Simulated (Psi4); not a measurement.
# SiO (SMILES O=[Si]): OMP2/def2-TZVPPD (density fitting for correlation)

What is the vertical singlet–triplet gap of SiO at OMP2/def2-TZVPPD (density fitting for correlation)? 

Program for the calculation: Psi4 1.11.

5 further runs of the same task are left out: 3 that didn't finish, 2 set aside as unsound or not needed.

## (1) The system as given

SiO: 2 atoms, total charge 0, spin state singlet. As SMILES, `O=[Si]`. The coordinates come from a PBE0-D4/def2-TZVP relaxation.

Bond lengths: O1–Si2 1.509 Å.

## (2) A single-point energy at OMP2/def2-TZVPPD (density fitting for correlation)

The input, job.inp:

```
memory 1600 MB

molecule mol {
  0 1
  O     -0.640700     0.231500    -0.324000
  Si     0.640700    -0.231500     0.324000
  units angstrom
  symmetry c1
  no_reorient
  no_com
}

set puream true
set e_convergence 1e-09
set d_convergence 1e-08
set scf_type pk
set num_frozen_docc 6

e_tot, wfn = energy("omp2/def2-TZVPPD", return_wfn=True)
print_variables()
```

The run is started by

```sh
$ psi4 -n 1 job.inp job.out
```

job.out:

```text
[...]
  Running in c1 symmetry.
[...]
  Nuclear repulsion =   39.283332351226669
[...]
  Multiplicity = 1
[...]
  Nalpha       = 11
  Nbeta        = 11
[...]
    Number of basis functions: 88
[...]
   @RHF iter   1:  -363.68855505649060   -8.20066e-01   6.99705e-03 ADIIS/DIIS
[...]
   @RHF iter  11:  -363.84246550571362   -1.87583e-12   2.78109e-09 DIIS
[...]
    Orbital Energies [Eh]
    ---------------------
    Doubly Occupied:
       1A    -68.818277     2A    -20.532156     3A     -6.167720
       4A     -4.269130     5A     -4.269130     6A     -4.268931
       7A     -1.263281     8A     -0.609502     9A     -0.474910
      10A     -0.474910    11A     -0.437590
[...]
  @RHF Final Energy:  -363.84246550571362
   => Energetics <=
    Nuclear Repulsion Energy =             39.2833323512266688
    One-Electron Energy =                -583.0805231499500678
    Two-Electron Energy =                 179.9547252930097443
    Total Energy =                       -363.8424655057136192
[...]
 Multipole Moments:
 ------------------------------------------------------------------------------------
     Multipole            Electronic (a.u.)      Nuclear  (a.u.)        Total (a.u.)
 ------------------------------------------------------------------------------------
 L = 1.  Multiply by 2.5417464519 to convert [e a0] to [Debye]
 Dipole X            :         -6.0225980            7.2644852            1.2418872
 Dipole Y            :          2.1761065           -2.6248296           -0.4487231
 Dipole Z            :         -3.0456091            3.6736276            0.6280185
 Magnitude           :                                                    1.4622050
[...]
	Warning: cc_lambda option is changed to TRUE
	For this residual convergence, default PCG convergence is:     1.00e-07
[...]
	DF-MP2 Total Energy (a.u.)         :  -364.17952115497849
[...]
	DF-MP2 Total Energy (a.u.)         :  -364.18973734440067
[...]
	DF-OMP2 Total Energy (a.u.)        :  -364.18973734433132
[...]
```

Run time: 15 s. Hardware: 1 thread of Intel Xeon Platinum 8223CL at 3.00GHz (Skylake/Cascade Lake), shared host; peak memory 0.32 GiB.

## (3) The triplet, same level

The input, run_ase.py:

```python
import numpy as np
from ase.calculators.psi4 import Psi4
from ase import Atoms

mol = Atoms(['O', 'Si'], positions=[
    [-0.640700, 0.231500, -0.324000],
    [0.640700, -0.231500, 0.324000],
])
calc = Psi4(atoms=mol, method='omp2', basis='def2-TZVPPD', memory='1600MB', num_threads=1, charge=0, multiplicity=3, label='osi', reference='uhf')
calc.psi4.set_options({'puream': True, 'e_convergence': 1e-09, 'd_convergence': 1e-08, 'scf_type': 'pk', 'num_frozen_docc': 6, 'maxiter': 100})
mol.calc = calc

print(f'energy: {mol.get_potential_energy():.6f} eV')
```

The run is started by

```sh
$ python run_ase.py
```

osi.dat:

```text
[...]
  Running in c1 symmetry.
[...]
  Nuclear repulsion =   39.283332351226669
[...]
  Multiplicity = 3
[...]
  Nalpha       = 12
  Nbeta        = 10
[...]
    Number of basis functions: 88
[...]
   @UHF iter   1:  -363.52508126946384   -6.56590e-01   7.27308e-03 DIIS/ADIIS
[...]
   @UHF iter  18:  -363.71411979494036   -4.66116e-12   5.81094e-09 DIIS
[...]
   @S^2 Observed:                2.027526937E+00
[...]
    Orbital Energies [Eh]
    ---------------------
    Alpha Occupied:
       1A    -68.854601     2A    -20.562830     3A     -6.203083
       4A     -4.311423     5A     -4.309245     6A     -4.303367
       7A     -1.317337     8A     -0.681664     9A     -0.550331
      10A     -0.538908    11A     -0.505291    12A     -0.295159
    Alpha Virtual:
      13A      0.002027    14A      0.058964    15A      0.080904
      16A      0.132627    17A      0.139449    18A      0.142071
      19A      0.142505    20A      0.144524    21A      0.181041
      22A      0.186011    23A      0.236980    24A      0.311216
      25A      0.342322    26A      0.354629    27A      0.363445
[...]
  @UHF Final Energy:  -363.71411979494036
   => Energetics <=
    Nuclear Repulsion Energy =             39.2833323512266688
    One-Electron Energy =                -582.3964764183664329
    Two-Electron Energy =                 179.3990242721993980
    Total Energy =                       -363.7141197949403022
  UHF NO Occupations:
  HONO-2 :   10  A 1.9897000
  HONO-1 :   11  A 1.0000000
[...]
 Multipole Moments:
 ------------------------------------------------------------------------------------
     Multipole            Electronic (a.u.)      Nuclear  (a.u.)        Total (a.u.)
 ------------------------------------------------------------------------------------
 L = 1.  Multiply by 2.5417464519 to convert [e a0] to [Debye]
 Dipole X            :          1.1704965            0.0062444            1.1767409
 Dipole Y            :         -0.4229280           -0.0022563           -0.4251842
 Dipole Z            :          0.5919165            0.0031578            0.5950742
 Magnitude           :                                                    1.3855014
[...]
	Warning: cc_lambda option is changed to TRUE
	For this residual convergence, default PCG convergence is:     1.00e-07
[...]
	DF-SCS-MP2 Total Energy (a.u.)     :  -364.01216607749495
	DF-SOS-MP2 Total Energy (a.u.)     :  -364.00661263811901
[...]
	DF-SCS-OMP2 Total Energy (a.u.)    :  -364.02398328729339
	DF-SOS-OMP2 Total Energy (a.u.)    :  -363.99306681688677
	DF-SCS(N)-OMP2 Total Energy (a.u.) :  -363.86188323181318
[...]
	DF-OMP2 Total Energy (a.u.)        :  -364.03674580332756
[...]
```

On the terminal:

```text
energy: -9905.944417 eV
```

Run time: 37 s. Hardware: 1 thread of Intel Xeon Platinum 8223CL at 3.00GHz (Skylake/Cascade Lake), shared host; peak memory 0.33 GiB.

## (4) Results

Level: OMP2/def2-TZVPPD (density fitting for correlation), 6 core orbitals frozen.

| quantity | value |
| --- | --- |
| singlet: total energy | -364.18974 Eh |
| singlet: HOMO energy (Hartree–Fock orbitals) | -11.91 eV |
| singlet: LUMO energy (Hartree–Fock orbitals) | 0.87 eV |
| singlet: HOMO–LUMO gap (Hartree–Fock orbitals) | 12.77 eV |
| singlet: correlation energy (6 core orbitals frozen) | -347.3 mEh |
| triplet: total energy | -364.03675 Eh |
| triplet: HOMO energy (Hartree–Fock orbitals) (highest over α and β) | -8.03 eV |
| triplet: LUMO energy (Hartree–Fock orbitals) (lowest over α and β) | -1.99 eV |
| triplet: correlation energy (6 core orbitals frozen) | -322.6 mEh |
| triplet: ⟨S²⟩ of the reference determinant | 2.028 |
| vertical energy of the triplet above the singlet | 4.163 eV |

In words: At this shape the triplet lies 4.16 eV (96 kcal/mol) above the singlet.
